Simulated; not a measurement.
Ideal-gas functions of C2H3F2N, SMILES `N=CC(F)F` at 800 K and 1 bar, from a frequency run at PBE0-D4/def2-TZVP.

Molar mass 79.05 g/mol, point group Cs (symmetry number 1), electronic degeneracy 1, moments of inertia 53.934, 131.186, 167.866 u Å². Harmonic wavenumbers (cm⁻¹, unscaled): 97, 328, 371, 442, 625, 826, 1038, 1108, 1137, 1152, 1246, 1350, 1369, 1427, 1772, 3067, 3118, 3489.

Use S(trans) = R[1.5 ln M + 2.5 ln T − 1.1517]; rotational temperatures θ = 24.2544 K / I; S(rot) = R[ln(√π/σ · √(T³/θAθBθC)) + 1.5]; for each mode x = 1.438777 ν̃/T, S = R[x/(eˣ − 1) − ln(1 − e⁻ˣ)] and H = RT x/(eˣ − 1); 1 cm⁻¹ = 0.0119627 kJ/mol; R = 8.31446 J/(mol·K).

Task: By hand: the entropy, in J/(mol·K).

Result: Translation 183.9. Rotation: θ = 0.4497, 0.1849, 0.1445 K, giving 119.0. Vibration, mode by mode: 22.84, 12.82, 11.83, 10.44, 7.77, 5.75, 4.24, 3.83, 3.68, 3.60, 3.15, 2.72, 2.65, 2.44, 1.49, 0.22, 0.20, 0.11, in all 99.8. Electronic 0.0. Sum 402.7 J/(mol·K).

Task: By hand: H − E and G − E in kJ/mol, counted from the electronic energy.

Result: Zero-point energy ½ × 23962 × 0.0119627 = 143.3; thermal vibration 42.4; translation, rotation and pV give 4 RT = 26.6. H − E = 212.3 kJ/mol, and G − E = 212.3 − 800 × 402.7/1000 = -109.9 kJ/mol.

Vibration gives 25 % of the entropy, 22.8 J/(mol·K) of it from the mode under 150 cm⁻¹: soft modes count most, and the harmonic formula is weakest for them. The sum counts one conformer and one mirror image; others add a mixing term.

Wall times of runs on this molecule (8 atoms): PBE0-D4/def2-TZVP relaxation, 19 s; PBE0-D4/def2-TZVP vibrational analysis, 95 s. They ran on 2 threads of Arm Neoverse V2. The hosts were shared with other jobs. The program was a development build.
